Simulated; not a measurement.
Rock-salt SrTe was calculated with LDA (PAW).

Run with plane-wave cutoff 520 eV, 10×10×10 k mesh, Fermi–Dirac smearing 0.01 eV, scalar-relativistic PAW data made under PBE.

The cell has the measured lattice: a = b = c = 6.640 Å, α = β = γ = 90.00°.

Problem. Give the computed band gap, smallest direct gap on the k points sampled and direct gap at Γ.

Solution. 
* **band gap**: 1.58 eV
* **smallest direct gap on the k points sampled**: 2.33 eV
* **direct gap at Γ**: 2.66 eV

Note: cell and atoms aren't relaxed at this level (pressure -1.8 GPa).

Spin–orbit coupling is not included; with these elements it can move the gap by several tenths of an eV or more.

The computed numbers hold no vibrational or temperature effects.
